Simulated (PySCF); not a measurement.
Gas-phase XPS of `CCCC=C=S`, computed

Compound: C5H8S.
Atom-mapped SMILES: `[CH3:1][CH2:2][CH2:3][CH:4]=[C:5]=[S:6]`

Theory: PySCF 2.14.0, delta-SCF UKS SCAN, pcX-2 on the ionised atom, pcseg-1 elsewhere, spin-free X2C. Each binding energy is the total energy of the core-ionised species, with the hole localised on one atom, minus that of the ground state; both are solved self-consistently, so orbital relaxation is included.

Task: What binding energy does each computed site have?

Result: 
```
atom(s)                               environment  level  binding energy (eV)  above the level's lowest (eV)  count
     C4    outer carbon of cumulated double bonds   C 1s               290.28                           0.00      1
     C1                             methyl carbon   C 1s               290.44                          +0.16      1
     C2                          chain CH2 carbon   C 1s               290.56                          +0.28      1
     C3                          chain CH2 carbon   C 1s               290.89                          +0.61      1
     C5  central carbon of cumulated double bonds   C 1s               291.73                          +1.45      1
     S6                        sulfur bonded to C   S 1s              2477.23                           0.00      1
```

Lowest listed C 1s: C4, bonded to C (double bond), C and H. Highest, 1.45 eV above it: C5, bonded to S (double bond) and C (double bond).

Task: Which photon wavelength matches the S 1s of S6 threshold?

Result: λ = hc/E = 12398.42 eV Å / 2477.23 eV = 5.005 Å.

Not every level is listed. Spin contamination (⟨S²⟩ against 0.75 for a pure doublet) is marked for C 1s of C5 (0.97), which makes this value less certain. Isolated species at its GFN2-xTB geometry (one conformer only).

Shape of the structure used: `[CH3:1][CH2:2][CH2:3][CH:4]=[C:5]=[S:6]`: C1–C2–C3–C4 -65°, C2–C3–C4–C5 113°.

Run time: the PySCF run behind this (14 atoms in its input) took 77 s (wall time) on one thread (processor not recorded).
